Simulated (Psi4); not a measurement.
# S2F2 (Difluorodisulfane): CAM-B3LYP/6-311+G(d,p)

Aim: the energy change on altering one bond length of S2F2 (Difluorodisulfane) at CAM-B3LYP/6-311+G**, from 2 runs. 

The calculation is run with Psi4 1.11.

## (1) The structure to begin with

S2F2: 4 atoms, total charge 0, spin state singlet. SMILES: `FSSF`. The shape is that of a PBE0-D4/def2-TZVP optimisation.

Bond lengths: F1–S2 1.631 Å, S2–S3 1.890 Å, S3–F4 1.631 Å. Angles: F1–S2–S3 108.6°, S2–S3–F4 108.6°.

## (2) Energy and forces at CAM-B3LYP/6-311+G(d,p)

Input file calc.in:

```
memory 2.2 GB

molecule {
  F     -1.783750    -0.199930    -0.621590
  S     -0.467670     0.764150    -0.632370
  S      1.044990    -0.276390    -0.184720
  F      1.206410    -0.287820     1.438680
  symmetry c1
}

set globals {
  basis 6-311+G**
  puream true
  e_convergence 1e-09
  d_convergence 1e-08
  scf_type pk
  dft_radial_points 99
  dft_spherical_points 590
}

e_tot, wfn = gradient('cam-b3lyp', return_wfn=True)
oeprop(wfn, 'LOWDIN_CHARGES', 'MULLIKEN_CHARGES', 'QUADRUPOLE', title='CAM-B3LYP')
print_variables()
```

Launch:

```bash
$ psi4 -i calc.in -o calc.out -n 1
```

calc.out:

```text
[...]
  Running in c1 symmetry.
[...]
  Nuclear repulsion =  230.128319113788450
[...]
  Multiplicity = 1
[...]
  Nalpha       = 25
  Nbeta        = 25
[...]
    Number of basis functions: 104
[...]
   @RKS iter   1:  -995.98938813448888   -5.36878e-02   5.84671e-03 ADIIS/DIIS
[...]
   @RKS iter  12:  -996.07252030997120   -2.50111e-12   3.65207e-09 DIIS
[...]
    Orbital Energies [Eh]
    ---------------------
    Doubly Occupied:
       1A    -89.046962     2A    -89.046962     3A    -24.783043
       4A    -24.783042     5A     -8.130689     6A     -8.130486
       7A     -6.098186     8A     -6.097933     9A     -6.091233
      10A     -6.090641    11A     -6.083404    12A     -6.083404
      13A     -1.321317    14A     -1.316244    15A     -0.963343
      16A     -0.765437    17A     -0.635133    18A     -0.580907
      19A     -0.576241    20A     -0.547347    21A     -0.547218
      22A     -0.519949    23A     -0.436081    24A     -0.378439
      25A     -0.369949
[...]
  @RKS Final Energy:  -996.07252030997120
   => Energetics <=
    Nuclear Repulsion Energy =            230.1283191137884501
    One-Electron Energy =               -1835.5555097071087403
    Two-Electron Energy =                 664.3268615213619341
    DFT Exchange-Correlation Energy =     -54.9721912380127904
    Empirical Dispersion Energy =           0.0000000000000000
    VV10 Nonlocal Energy =                  0.0000000000000000
    Total Energy =                       -996.0725203099711962
[...]
  -Total Gradient:
     Atom            X                  Y                   Z
    ------   -----------------  -----------------  -----------------
       1        0.014157521619     0.012477077733    -0.000443280592
       2       -0.000060851716    -0.024088586143     0.003456237186
       3       -0.013554259276     0.012585361702     0.015816426634
       4       -0.000530170406    -0.000963517051    -0.018846700810
[...]
 Multipole Moments:
 ------------------------------------------------------------------------------------
     Multipole            Electronic (a.u.)      Nuclear  (a.u.)        Total (a.u.)
 ------------------------------------------------------------------------------------
 L = 1.  Multiply by 2.5417464519 to convert [e a0] to [Debye]
 Dipole X            :         -0.3123627            0.6946095            0.3822468
 Dipole Y            :         -0.2639081            0.5868381            0.3229300
 Dipole Z            :          0.4421060           -0.9830746           -0.5409686
 Magnitude           :                                                    0.7369148
 L = 2.  Multiply by 1.3450342976 to convert [e a0^2] to [Debye ang]
 Quadrupole XX       :       -250.9231407          222.7712749          -28.1518658
 Quadrupole XY       :         36.5180786          -37.5969738           -1.0788952
[...]
  Mulliken Charges: (a.u.)
   Center  Symbol    Alpha    Beta     Spin     Total
       1     F     4.59248  4.59248  0.00000 -0.18497
       2     S     7.90752  7.90752  0.00000  0.18497
       3     S     7.90752  7.90752  0.00000  0.18497
       4     F     4.59248  4.59248  0.00000 -0.18497
   Total alpha = 25.00000, Total beta = 25.00000, Total charge =  0.00000
  Lowdin Charges: (a.u.)
   Center  Symbol    Alpha    Beta     Spin     Total
       1     F     4.75123  4.75123  0.00000 -0.50246
       2     S     7.74877  7.74877  0.00000  0.50246
[...]
```

Wall time 14 s (1 thread of Intel Xeon 6975P-C (Granite Rapids), shared host); peak memory 1 GiB.

## (3) The distorted shape

Input file f2s2.xyz:

```xyz
4
F2S2
F     -1.912886    -0.190786    -1.920308
S     -0.596806     0.773294    -1.931088
S      0.915854    -0.267246    -1.483438
F      1.206410    -0.287820     1.438680
```

Input file job.py:

```python
import psi4

psi4.set_memory(2200000000)
psi4.set_num_threads(1)
psi4.set_output_file('f2s2.out', False)

with open('f2s2.xyz') as f:
    atoms = ''.join(f.readlines()[2:])
mol = psi4.geometry('0 1\n' + atoms + 'symmetry c1')

options = {'basis': '6-311+G**', 'puream': True, 'e_convergence': 1e-09, 'd_convergence': 1e-08, 'scf_type': 'pk', 'dft_radial_points': 99, 'dft_spherical_points': 590}
psi4.set_options(options)

e_tot, wfn = psi4.gradient("cam-b3lyp", molecule=mol, return_wfn=True)
psi4.oeprop(wfn, "MAYER_INDICES", "LOWDIN_CHARGES", "MULLIKEN_CHARGES", title="CAM-B3LYP")
print('gradient / Eh bohr^-1')
print(e_tot.np.round(6))
print(f'energy = {wfn.energy():.10f} Eh')
for k, v in sorted(psi4.core.scalar_variables().items()):
    print(f'{k:45s} {v:18.10f}')
```

Launch:

```bash
$ python job.py
```

f2s2.out, cut to the lines that bear on the results:

```text
[...]
  Running in c1 symmetry.
[...]
  Nuclear repulsion =  199.515333393122262
[...]
  Multiplicity = 1
[...]
  Nalpha       = 25
  Nbeta        = 25
[...]
    Number of basis functions: 104
[...]
   @RKS iter   1:  -995.64809110136366   -2.13504e-01   8.35610e-03 DIIS/ADIIS
[...]
   @RKS iter  19:  -995.95963096491323   -5.37739e-11   9.61832e-09 DIIS
[...]
  @RKS Final Energy:  -995.95963096491323
   => Energetics <=
    Nuclear Repulsion Energy =            199.5153333931222619
    One-Electron Energy =               -1773.7732635047525491
    Two-Electron Energy =                 633.1170112520263729
    DFT Exchange-Correlation Energy =     -54.8187121053093307
    Empirical Dispersion Energy =           0.0000000000000000
    VV10 Nonlocal Energy =                  0.0000000000000000
    Total Energy =                       -995.9596309649132309
[...]
 Multipole Moments:
 ------------------------------------------------------------------------------------
     Multipole            Electronic (a.u.)      Nuclear  (a.u.)        Total (a.u.)
 ------------------------------------------------------------------------------------
 L = 1.  Multiply by 2.5417464519 to convert [e a0] to [Debye]
 Dipole X            :         -1.1774880            0.6169251           -0.5605629
 Dipole Y            :          0.1478270            0.5923389            0.7401658
 Dipole Z            :         -1.1403357           -1.7643451           -2.9046808
 Magnitude           :                                                    3.0494666
[...]
  -Total Gradient:
     Atom            X                  Y                   Z
    ------   -----------------  -----------------  -----------------
       1        0.000776260767     0.000656927183     0.000758906838
       2       -0.016310339392     0.009641112880    -0.008038465660
       3        0.010845713905    -0.008823705697    -0.028977512501
       4        0.004655098842    -0.001500572725     0.036256654329
[...]
  Mulliken Charges: (a.u.)
   Center  Symbol    Alpha    Beta     Spin     Total
       1     F     4.57010  4.57010  0.00000 -0.14020
       2     S     7.81898  7.81898  0.00000  0.36205
       3     S     7.85939  7.85939  0.00000  0.28122
       4     F     4.75153  4.75153  0.00000 -0.50307
   Total alpha = 25.00000, Total beta = 25.00000, Total charge = -0.00000
[...]
```

The script printed:

```text
gradient / Eh bohr^-1
[[ 0.000776  0.000657  0.000759]
 [-0.01631   0.009641 -0.008038]
 [ 0.010846 -0.008824 -0.028978]
 [ 0.004655 -0.001501  0.036257]]
energy = -995.9596309649 Eh
CURRENT ENERGY                                   -995.9596309649
CURRENT REFERENCE ENERGY                         -995.9596309649
DD SOLVATION ENERGY                                 0.0000000000
DFT FUNCTIONAL TOTAL ENERGY                      -995.9596309649
DFT TOTAL ENERGY                                 -995.9596309649
DFT VV10 ENERGY                                     0.0000000000
DFT XC ENERGY                                     -54.8187121053
GRID ELECTRONS ALPHA                               24.9999997308
GRID ELECTRONS BETA                                24.9999997308
GRID ELECTRONS TOTAL                               49.9999994615
NUCLEAR REPULSION ENERGY                          199.5153333931
ONE-ELECTRON ENERGY                             -1773.7732635048
PCM POLARIZATION ENERGY                             0.0000000000
PE ENERGY                                           0.0000000000
SCF ITERATION ENERGY                             -995.9596309649
SCF ITERATIONS                                     19.0000000000
SCF TOTAL ENERGY                                 -995.9596309649
TWO-ELECTRON ENERGY                               633.1170112520
XC GRID RADIAL POINTS                              99.0000000000
XC GRID SPHERICAL POINTS                          590.0000000000
XC GRID TOTAL POINTS                           228111.0000000000
```

Wall time 17 s (1 thread of Intel Xeon 6975P-C (Granite Rapids), shared host); peak memory 0.99 GiB.

## (4) Results

At CAM-B3LYP/6-311+G**:

```
                                                         quantity          value
                                        first shape: total energy  -996.07252 Eh
                                       first shape: dipole moment         1.87 D
                                         first shape: HOMO energy      -10.07 eV
                                         first shape: LUMO energy       -0.81 eV
                                       first shape: HOMO–LUMO gap        9.26 eV
                            first shape: largest force on an atom     1.251 eV/Å
                                    distorted shape: total energy  -995.95963 Eh
                                   distorted shape: dipole moment         7.75 D
                                     distorted shape: HOMO energy       -9.54 eV
                                     distorted shape: LUMO energy       -5.43 eV
                                   distorted shape: HOMO–LUMO gap        4.11 eV
                        distorted shape: largest force on an atom     1.881 eV/Å
energy change with the S3–F4 bond stretched from 1.631 to 2.937 Å       3.072 eV
```

**Reading.** With the S3–F4 bond stretched from 1.631 to 2.937 Å the energy rises by 3.07 eV (296 kJ/mol). The first shape isn't relaxed at this level, so the change isn't measured from a minimum. A restricted reference can't describe the breaking bond well at this length. The largest force (first shape) is 1.25 eV/Å: the shape isn't a stationary point for this species at this level.
